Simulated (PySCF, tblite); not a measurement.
# H6NF3, a solvent cluster as drawn: NMR shifts, interaction energy, infrared bands, spin-spin couplings and core binding energies, part 4 of 4

tblite 0.8.0 and PySCF 2.14.0. Atoms count from 0, parts from 1. The steps go on from the part before.

## 8. Harmonic vibrations: PBE0-D3(BJ)/def2-SVPD

Job settings and geometry (Å):

```
{"job": {"kind": "irdft", "xc": "PBE0", "basis": "def2-SVPD", "disp": "d3bj", "grid": 2}, "charge": 0, "multiplicity": 1, "parts": [{"atoms": "0-3", "charge": 0, "multiplicity": 1}, {"atoms": "4-5", "charge": 0, "multiplicity": 1}, {"atoms": "6-7", "charge": 0, "multiplicity": 1}, {"atoms": "8-9", "charge": 0, "multiplicity": 1}]}
N     -0.282958     0.073865     0.235997
H      0.300760    -0.692062     0.562665
H     -1.108652    -0.302537    -0.262226
H      0.256616     0.663380    -0.392939
F     -1.363601     1.305573     2.011858
H     -0.728938     0.695962     1.132629
F     -3.502476     0.794396     1.311553
H     -2.584169     1.074777     1.698644
F     -2.821123    -0.547110    -0.566952
H     -3.206355    -0.027191     0.163591
```

Level: PBE0-D3(BJ)/def2-SVPD harmonic vibrations by differences of gradients, gas phase.

Standard output:

```text
coarse grid: 8040 points
cycle   1  E = -357.2235796852  dE = -1.516e-01  |g| = 7.648e-01  |ddm| = 2.810e+00
cycle   2  E = -357.1399269120  dE =  8.365e-02  |g| = 1.077e+00  |ddm| = 1.266e+00
cycle   3  E = -357.3217480781  dE = -1.818e-01  |g| = 8.995e-02  |ddm| = 6.770e-01
cycle   4  E = -357.3228325613  dE = -1.084e-03  |g| = 4.099e-02  |ddm| = 8.114e-02
cycle   5  E = -357.3231082806  dE = -2.757e-04  |g| = 5.515e-03  |ddm| = 2.725e-02
cycle   6  E = -357.3231121747  dE = -3.894e-06  |g| = 2.538e-03  |ddm| = 5.554e-03
final grid: 78040 points
cycle   7  E = -357.3604121702  dE = -7.030e-05  |g| = 3.556e-03  |ddm| = 7.601e-02
cycle   8  E = -357.3604108761  dE =  1.294e-06  |g| = 4.513e-03  |ddm| = 6.612e-03
cycle   9  E = -357.3604145728  dE = -3.697e-06  |g| = 5.933e-04  |ddm| = 3.175e-03
cycle  10  E = -357.3604146150  dE = -4.220e-08  |g| = 2.924e-04  |ddm| = 5.504e-04
cycle  11  E = -357.3604146293  dE = -1.427e-08  |g| = 3.338e-05  |ddm| = 2.175e-04
cycle  12  E = -357.3604146295  dE = -1.881e-10  |g| = 1.053e-05  |ddm| = 3.273e-05
converged SCF energy = -357.3604146295

mode    cm-1     km/mol
  1      55.1     10.51
  2     102.5      2.04
  3     138.3     70.20
  4     223.2      0.02
  5     322.3    136.25
  6     437.8      1.75
  7     465.9    291.53
  8     555.7    141.43
  9     589.1     39.08
 10     937.2     69.71
 11    1026.3    223.15
 12    1096.0   1020.67
 13    1133.7    113.17
 14    1300.2    360.41
 15    1453.3   1222.46
 16    1523.7     33.17
 17    1530.1     82.03
 18    1661.6      1.93
 19    1710.5      7.53
 20    2253.7   2296.92
 21    3061.5   1532.20
 22    3303.5    509.84
 23    3571.0     87.56
 24    3647.5     60.38
```

Wall time 9.6 min (1 thread of Arm Neoverse N1, shared host); peak memory 0.61 GiB.

The strongest bands and the atoms that carry them:

```
cm⁻¹  km/mol                               atoms
1096  1020.7  H5 42 %, H9 14 %, H1 11 %, H3 11 %
1300   360.4                    H7 61 %, H2 14 %
1453  1222.5  H5 30 %, H7 18 %, N0 16 %, H2 15 %
2254  2296.9                    H7 76 %, H5 16 %
3062  1532.2                             H9 86 %
3304   509.8                             H2 85 %
```

Strongest bands of the parts alone (cm⁻¹, km/mol): part 1: 988 (152), 1626 (16), 1627 (16); part 2: 4151 (127); part 3: 4151 (127); part 4: 4151 (127).

On forming the cluster at 298.15 K and 1 atm (harmonic, kcal/mol): zero-point energy +6.52, all enthalpy terms beyond the electronic energy +2.89, −TΔS +26.63.

## 9. Indirect couplings: B3LYP/pcJ-1

Job settings and geometry (Å):

```
{"job": {"kind": "j", "xc": "B3LYP", "basis": "pcJ-1"}, "charge": 0, "multiplicity": 1, "parts": [{"atoms": "0-3", "charge": 0, "multiplicity": 1}, {"atoms": "4-5", "charge": 0, "multiplicity": 1}, {"atoms": "6-7", "charge": 0, "multiplicity": 1}, {"atoms": "8-9", "charge": 0, "multiplicity": 1}]}
N     -0.282958     0.073865     0.235997
H      0.300760    -0.692062     0.562665
H     -1.108652    -0.302537    -0.262226
H      0.256616     0.663380    -0.392939
F     -1.363601     1.305573     2.011858
H     -0.728938     0.695962     1.132629
F     -3.502476     0.794396     1.311553
H     -2.584169     1.074777     1.698644
F     -2.821123    -0.547110    -0.566952
H     -3.206355    -0.027191     0.163591
```

Method: B3LYP/pcJ-1 indirect spin-spin coupling, non-relativistic, gas phase.

Standard output:

```text
coarse grid: 8040 points
cycle   1  E = -357.8109433471  dE = -1.082e-01  |g| = 9.203e-01  |ddm| = 1.727e+00
cycle   2  E = -357.7158191364  dE =  9.512e-02  |g| = 1.291e+00  |ddm| = 1.106e+00
cycle   3  E = -357.9347538150  dE = -2.189e-01  |g| = 9.638e-02  |ddm| = 6.355e-01
cycle   4  E = -357.9357289682  dE = -9.752e-04  |g| = 5.450e-02  |ddm| = 6.497e-02
cycle   5  E = -357.9361652849  dE = -4.363e-04  |g| = 5.408e-03  |ddm| = 2.529e-02
cycle   6  E = -357.9361680474  dE = -2.763e-06  |g| = 2.676e-03  |ddm| = 3.326e-03
final grid: 78040 points
cycle   7  E = -357.9661257377  dE = -1.692e-04  |g| = 3.442e-03  |ddm| = 1.323e-02
cycle   8  E = -357.9661243953  dE =  1.342e-06  |g| = 4.371e-03  |ddm| = 3.572e-03
cycle   9  E = -357.9661272645  dE = -2.869e-06  |g| = 6.390e-04  |ddm| = 2.272e-03
cycle  10  E = -357.9661273113  dE = -4.679e-08  |g| = 2.274e-04  |ddm| = 3.350e-04
cycle  11  E = -357.9661273184  dE = -7.099e-09  |g| = 5.471e-05  |ddm| = 1.214e-04
cycle  12  E = -357.9661273188  dE = -4.267e-10  |g| = 4.687e-06  |ddm| = 2.302e-05
converged SCF energy = -357.9661273188

Indirect spin-spin couplings (Hz)
  i      j    bonds     total        FC       PSO       DSO        SD
  0 N    1 H    1    -72.692   -69.948    -2.512    -0.175    -0.058
  0 N    2 H    1    -74.487   -72.766    -1.445    -0.244    -0.033
  0 N    3 H    1    -72.521   -69.776    -2.514    -0.175    -0.056
  0 N    4 F   99    -72.899   -75.251     4.708    -0.029    -2.328
  0 N    5 H    1    -44.933   -44.386     0.009    -0.442    -0.115
  0 N    6 F   99      0.270     0.053     0.207     0.016    -0.007
  0 N    7 H   99      0.264     0.227     0.103    -0.076     0.009
  0 N    8 F   99    -18.585   -19.673     1.961    -0.028    -0.845
  0 N    9 H   99      0.340     0.306     0.061    -0.030     0.002
  1 H    2 H    2    -11.584   -11.751     4.536    -4.370         -
  1 H    3 H    2    -11.399   -11.648     5.307    -5.058         -
  1 H    4 F   99     -6.238    -7.492     1.229    -0.997     1.022
  1 H    5 H    2     -6.764    -6.865     2.468    -2.367         -
  1 H    8 F   99     -0.938    -1.107     0.712    -0.812     0.270
  2 H    3 H    2    -11.690   -11.857     4.514    -4.348         -
  2 H    4 F   99     -9.964   -11.152     1.280    -0.338     0.245
  2 H    5 H    2     -9.258    -9.522     1.134    -0.869         -
  2 H    6 F   99      0.270    -0.036     0.228     0.452    -0.374
  2 H    8 F   99    -40.548   -40.780    -5.883     3.311     2.804
  3 H    4 F   99     -6.409    -7.666     1.240    -0.981     0.999
  3 H    6 F   99     -0.158    -0.119     1.041    -0.944    -0.136
  3 H    8 F   99     -1.070    -1.226     0.699    -0.791     0.249
  4 F    5 H   99    -79.604   -82.658     4.296     3.898    -5.140
  4 F    6 F   99     50.637   158.805  -150.978    -0.015    42.825
  4 F    7 H   99    -52.136   -59.427     4.732     5.386    -2.827
  4 F    8 F   99     -6.373    -5.069    -0.953    -0.305    -0.046
  4 F    9 H   99     -0.490    -0.598    -0.145     0.679    -0.428
  5 H    6 F   99     -1.917    -2.054     0.380     0.162    -0.404
  5 H    7 H   99     -0.454    -0.383    -1.834     1.763         -
  5 H    8 F   99     -1.914    -2.427     0.377     0.447    -0.310
  6 F    7 H    1    214.543   161.337    61.021     3.656   -11.471
  6 F    8 F   99    -12.234    61.937  -109.567    -0.014    35.409
  6 F    9 H   99    -68.281   -72.558    -2.941     5.462     1.756
  7 H    8 F   99     -2.521    -2.736     0.714    -0.267    -0.233
  7 H    9 H   99     -0.181    -0.192    -1.287     1.299         -
  8 F    9 H    1    342.390   247.096   104.003     2.584   -11.294

== part 1 alone, relaxed ==
coarse grid: 2928 points
cycle   1  E = -56.5231827398  dE = -8.511e-02  |g| = 4.106e-01  |ddm| = 1.172e+00
cycle   2  E = -56.4943297150  dE =  2.885e-02  |g| = 5.614e-01  |ddm| = 5.524e-01
cycle   3  E = -56.5590205309  dE = -6.469e-02  |g| = 1.980e-02  |ddm| = 3.136e-01
cycle   4  E = -56.5590855143  dE = -6.498e-05  |g| = 3.579e-03  |ddm| = 1.461e-02
cycle   5  E = -56.5590876609  dE = -2.147e-06  |g| = 1.777e-04  |ddm| = 1.954e-03
final grid: 27112 points
cycle   6  E = -56.5632975015  dE = -1.129e-05  |g| = 4.472e-03  |ddm| = 5.433e-03
cycle   7  E = -56.5632937106  dE =  3.791e-06  |g| = 6.354e-03  |ddm| = 5.576e-03
cycle   8  E = -56.5633015185  dE = -7.808e-06  |g| = 7.627e-05  |ddm| = 3.198e-03
cycle   9  E = -56.5633015195  dE = -1.009e-09  |g| = 8.207e-06  |ddm| = 3.819e-05
cycle  10  E = -56.5633015195  dE = -1.336e-11  |g| = 2.232e-06  |ddm| = 8.836e-06
converged SCF energy = -56.5633015195

Indirect spin-spin couplings (Hz)
  i      j    bonds     total        FC       PSO       DSO        SD
  0 N    1 H    1    -61.857   -58.398    -3.159    -0.075    -0.225
  0 N    2 H    1    -61.858   -58.399    -3.159    -0.075    -0.225
  0 N    3 H    1    -61.849   -58.390    -3.159    -0.075    -0.225
  1 H    2 H    2     -9.981   -10.930     5.703    -5.228     0.474
  1 H    3 H    2     -9.975   -10.924     5.703    -5.228     0.474
  2 H    3 H    2     -9.974   -10.923     5.703    -5.228     0.474

== part 2 alone, relaxed ==
coarse grid: 1712 points
cycle   1  E = -100.3928872184  dE = -3.061e-02  |g| = 5.287e-01  |ddm| = 6.932e-01
cycle   2  E = -100.3654327186  dE =  2.745e-02  |g| = 7.300e-01  |ddm| = 5.187e-01
cycle   3  E = -100.4351890940  dE = -6.976e-02  |g| = 2.142e-02  |ddm| = 2.797e-01
cycle   4  E = -100.4352534581  dE = -6.436e-05  |g| = 4.180e-03  |ddm| = 1.049e-02
cycle   5  E = -100.4352554445  dE = -1.986e-06  |g| = 7.829e-05  |ddm| = 1.448e-03
final grid: 16976 points
cycle   6  E = -100.4417513048  dE = -4.262e-05  |g| = 2.809e-03  |ddm| = 5.246e-03
cycle   7  E = -100.4417507282  dE =  5.766e-07  |g| = 3.485e-03  |ddm| = 2.332e-03
cycle   8  E = -100.4417522468  dE = -1.519e-06  |g| = 1.340e-04  |ddm| = 1.306e-03
cycle   9  E = -100.4417522486  dE = -1.823e-09  |g| = 9.556e-06  |ddm| = 4.573e-05
cycle  10  E = -100.4417522486  dE = -1.351e-11  |g| = 9.104e-07  |ddm| = 5.106e-06
converged SCF energy = -100.4417522486

Indirect spin-spin couplings (Hz)
  i      j    bonds     total        FC       PSO       DSO        SD
  0 F    1 H    1    364.884   153.281   218.341     0.320    -7.057

== part 3 alone, relaxed ==
coarse grid: 1712 points
cycle   1  E = -100.3928872184  dE = -3.061e-02  |g| = 5.287e-01  |ddm| = 6.932e-01
cycle   2  E = -100.3654327186  dE =  2.745e-02  |g| = 7.300e-01  |ddm| = 5.187e-01
cycle   3  E = -100.4351890940  dE = -6.976e-02  |g| = 2.142e-02  |ddm| = 2.797e-01
cycle   4  E = -100.4352534581  dE = -6.436e-05  |g| = 4.180e-03  |ddm| = 1.049e-02
cycle   5  E = -100.4352554445  dE = -1.986e-06  |g| = 7.829e-05  |ddm| = 1.448e-03
final grid: 16976 points
cycle   6  E = -100.4417513048  dE = -4.262e-05  |g| = 2.809e-03  |ddm| = 5.246e-03
cycle   7  E = -100.4417507282  dE =  5.766e-07  |g| = 3.485e-03  |ddm| = 2.332e-03
cycle   8  E = -100.4417522468  dE = -1.519e-06  |g| = 1.340e-04  |ddm| = 1.306e-03
cycle   9  E = -100.4417522486  dE = -1.823e-09  |g| = 9.556e-06  |ddm| = 4.573e-05
cycle  10  E = -100.4417522486  dE = -1.351e-11  |g| = 9.104e-07  |ddm| = 5.106e-06
converged SCF energy = -100.4417522486

Indirect spin-spin couplings (Hz)
  i      j    bonds     total        FC       PSO       DSO        SD
  0 F    1 H    1    365.078   153.474   218.341     0.320    -7.057
```

Run time: 24 s. Hardware: 1 thread of Arm Neoverse N1, shared host; peak memory 0.75 GiB.

A choice of the couplings up to four bonds, sorted by the number of bonds; isotopes 19F, 1H, 15N:

```
 pair  bonds  J (Hz)  Fermi contact (Hz)
F8–H9      1   342.4               247.1
F6–H7      1   214.5               161.3
N0–H2      1   -74.5               -72.8
N0–H1      1   -72.7               -69.9
N0–H3      1   -72.5               -69.8
N0–H5      1   -44.9               -44.4
H2–H3      2   -11.7               -11.9
H1–H2      2   -11.6               -11.8
H1–H3      2   -11.4               -11.6
H2–H5      2    -9.3                -9.5
H1–H5      2    -6.8                -6.9
```

The spin-dipole term was solved for some atoms only; pairs without it lack that part.

Quadrupole couplings from the field gradients of the same density:

```
atom  isotope  eQq/h (MHz)     η
  N0      14N       -2.452  0.44
```

## 10. Core holes by ΔSCF: SCAN, X2C

Job settings and geometry (Å):

```
{"job": {"kind": "xps", "holes": 3}, "charge": 0, "multiplicity": 1, "parts": [{"atoms": "0-3", "charge": 0, "multiplicity": 1}, {"atoms": "4-5", "charge": 0, "multiplicity": 1}, {"atoms": "6-7", "charge": 0, "multiplicity": 1}, {"atoms": "8-9", "charge": 0, "multiplicity": 1}]}
N     -0.282958     0.073865     0.235997
H      0.300760    -0.692062     0.562665
H     -1.108652    -0.302537    -0.262226
H      0.256616     0.663380    -0.392939
F     -1.363601     1.305573     2.011858
H     -0.728938     0.695962     1.132629
F     -3.502476     0.794396     1.311553
H     -2.584169     1.074777     1.698644
F     -2.821123    -0.547110    -0.566952
H     -3.206355    -0.027191     0.163591
```

With the program's defaults for keys left out, this is: delta-SCF UKS SCAN, pcX-2 on the ionised atom, pcseg-1 elsewhere, spin-free X2C.

Standard output:

```text
ground state, core basis on atom 4 (F), 117 functions
  cycle   1  E = -357.99626464  |g| = 9.31e-01
  cycle   2  E = -357.80063002  |g| = 1.52e+00
  cycle   3  E = -358.12105646  |g| = 1.73e-01
  cycle   4  E = -358.12533315  |g| = 5.74e-02
  cycle   5  E = -358.12574705  |g| = 1.04e-02
  cycle   6  E = -358.12574811  |g| = 9.33e-03
  cycle   7  E = -358.12576429  |g| = 1.12e-03
  cycle   8  E = -358.12576278  |g| = 5.15e-04
  cycle   9  E = -358.12576622  |g| = 6.46e-05
  E(ground) = -358.11674911 Eh
hole in F 1s of atom 4
  cycle   1  E = -331.84377564  |g| = 2.58e+00
  cycle   2  E = -331.85871906  |g| = 2.11e+00
  cycle   3  E = -332.69757579  |g| = 3.37e-01
  cycle   4  E = -332.70660017  |g| = 2.55e-01
  cycle   5  E = -332.72752056  |g| = 2.89e-02
  cycle   6  E = -332.72763573  |g| = 2.00e-02
  cycle   7  E = -332.72777231  |g| = 2.45e-03
  cycle   8  E = -332.72777400  |g| = 1.31e-03
  cycle   9  E = -332.72777456  |g| = 4.75e-04
  E(ion) = -332.72796780 Eh   <S^2> = 0.7569   hole on atom = 1.000   binding energy = 690.864 eV
ground state, core basis on atom 6 (F), 117 functions
  cycle   1  E = -358.12574294  |g| = 1.19e-01
  cycle   2  E = -358.12531832  |g| = 6.73e-02
  cycle   3  E = -358.12524984  |g| = 7.04e-02
  cycle   4  E = -358.12595719  |g| = 1.77e-03
  cycle   5  E = -358.12595650  |g| = 7.54e-04
  cycle   6  E = -358.12595724  |g| = 8.44e-05
  E(ground) = -358.11657543 Eh
hole in F 1s of atom 6
  cycle   1  E = -331.82062599  |g| = 2.58e+00
  cycle   2  E = -331.79284240  |g| = 2.12e+00
  cycle   3  E = -332.62767219  |g| = 4.69e-01
  cycle   4  E = -332.64421155  |g| = 3.88e-01
  cycle   5  E = -332.69070378  |g| = 3.32e-02
  cycle   6  E = -332.69088222  |g| = 2.40e-02
  cycle   7  E = -332.69108024  |g| = 3.29e-03
  cycle   8  E = -332.69108175  |g| = 2.09e-03
  cycle   9  E = -332.69108292  |g| = 3.94e-04
  E(ion) = -332.69078831 Eh   <S^2> = 0.7567   hole on atom = 1.000   binding energy = 691.871 eV
ground state, core basis on atom 8 (F), 117 functions
  cycle   1  E = -358.12556221  |g| = 1.18e-01
  cycle   2  E = -358.12525320  |g| = 5.92e-02
  cycle   3  E = -358.12518413  |g| = 6.29e-02
  cycle   4  E = -358.12575346  |g| = 5.23e-03
  cycle   5  E = -358.12575655  |g| = 7.33e-04
  cycle   6  E = -358.12575794  |g| = 2.24e-04
  E(ground) = -358.11589616 Eh
hole in F 1s of atom 8
  cycle   1  E = -331.80606151  |g| = 2.57e+00
  cycle   2  E = -331.78694779  |g| = 2.10e+00
  cycle   3  E = -332.61016405  |g| = 4.54e-01
  cycle   4  E = -332.62429752  |g| = 3.80e-01
  cycle   5  E = -332.66878502  |g| = 4.04e-02
  cycle   6  E = -332.66897688  |g| = 3.17e-02
  cycle   7  E = -332.66927789  |g| = 3.71e-03
  cycle   8  E = -332.66928028  |g| = 2.45e-03
  cycle   9  E = -332.66928273  |g| = 3.54e-04
  E(ion) = -332.66659500 Eh   <S^2> = 0.7565   hole on atom = 1.000   binding energy = 692.511 eV

== part 2 alone, relaxed ==
ground state, core basis on atom 0 (F), 50 functions
  cycle   1  E = -100.49886869  |g| = 5.89e-01
  cycle   2  E = -100.42202136  |g| = 9.83e-01
  cycle   3  E = -100.54813647  |g| = 2.43e-02
  cycle   4  E = -100.54819318  |g| = 5.03e-03
  cycle   5  E = -100.54819599  |g| = 7.88e-04
  cycle   6  E = -100.54819555  |g| = 2.42e-05
  E(ground) = -100.54364823 Eh
hole in F 1s of atom 0
  cycle   1  E = -74.20339181  |g| = 2.56e+00
  cycle   2  E = -74.31355655  |g| = 1.98e+00
  cycle   3  E = -75.02605217  |g| = 2.13e-01
  cycle   4  E = -75.03288177  |g| = 1.33e-02
  cycle   5  E = -75.03290554  |g| = 5.30e-03
  cycle   6  E = -75.03291250  |g| = 7.40e-04
  cycle   7  E = -75.03291287  |g| = 1.57e-04
  E(ion) = -75.03533162 Eh   <S^2> = 0.7564   hole on atom = 1.000   binding energy = 694.117 eV
```

Run time: 23 s. Hardware: 1 thread of Arm Neoverse N1, shared host; peak memory 0.48 GiB.

The holes in one table. −ε is the ground-state orbital energy:

```
     hole  stands for  ΔSCF (eV)  −ε (eV)   ⟨S²⟩
F1s on F4          F4     690.86    664.7  0.757
F1s on F6          F6     691.87    665.4  0.757
F1s on F8          F8     692.51    665.8  0.757
```

## 11. Comparing the runs

Energies in kcal/mol, with wall time:

```
                    run  counterpoise  BSSE  electrostatic  Pauli  orbital  dispersion  correlation     time
wB97M-D3(BJ)/def2-TZVPD        -79.70  0.70         -107.0  177.0   -147.3       -3.11            –  3.4 min
 PBE0-D3(BJ)/def2-TZVPD        -86.16  0.68         -106.6  170.4   -149.0       -1.57            –     42 s
         MP2/def2-TZVPD        -75.35  3.92         -108.0  169.7   -140.3           –        -0.67     12 s
```

## 12. Results

What follows sums up all 4 parts.

| quantity | value |
| --- | --- |
| binding energy (GFN2-xTB) | -37.81 kcal/mol |
| point group | Cs |
| rotational constants (main isotopes) | 4.51, 4.05, 2.16 GHz |
| shieldings of H, N, F (PBE0/pcSseg-2) | H5 12.0, H7 15.0, H9 19.3, H2 24.0, H1 29.3, H3 29.3, N0 231.8, F4 305.4 ppm and more |
| interaction energy, counterpoise (wB97M-D3(BJ)/def2-TZVPD) | -79.70 kcal/mol |
| superposition error | 0.70 kcal/mol |
| binding energy (with deformation) | -35.03 kcal/mol |
| strongest single infrared mode (PBE0-D3(BJ)/def2-SVPD) | 2254 cm⁻¹ |
| largest coupling of the table (B3LYP/pcJ-1) | ¹J(F,H) F8–H9, 342.4 Hz |
| F1s binding energies, SCAN/pcX-2 | F8 692.51, F6 691.87, F4 690.86 eV |
| range of the interaction energy over the runs of this table | -86.16 to -75.35 kcal/mol |

Bonds broke on relaxing, so the results belong to the rearranged structure. In the structure that the search hands on, at its xTB geometry, the leading contact, judged by the atoms' radii, is H7···F4 (hydrogen bond, 1.38 Å). Further contacts there: H9···F6 (hydrogen bond, 1.53 Å), H2···F8 (hydrogen bond, 1.85 Å). A later relaxation moves these distances. The optimisation took 11 steps and gained 0.136 eV; among the close pairs (by a distance rule), N0–H5 changed most, from 1.222 to 1.179 Å. Shifts at one fixed geometry are not the observed spectrum, which averages over the motion. At PBE0/pcSseg-2: Shielding is most anisotropic at F4 (span 169 ppm, paramagnetic term -170 ppm). At this geometry H5 has moved to N0 of another part (1.18 Å), so this energy is mostly that of cutting a chemical bond between strained fragments, not an intermolecular interaction. The parts are strongly deformed in the cluster, so the interaction energy holds bonds cut by the partition and is not to be read as the attraction of intact molecules. No mode is imaginary at PBE0-D3(BJ)/def2-SVPD; the softest lies at 55 cm⁻¹. Density functionals describe couplings to fluorine poorly, F–F couplings above all, so those rows are rough. The interaction energy runs from -86.16 (PBE0-D3(BJ)/def2-TZVPD) to -75.35 kcal/mol (MP2/def2-TZVPD).
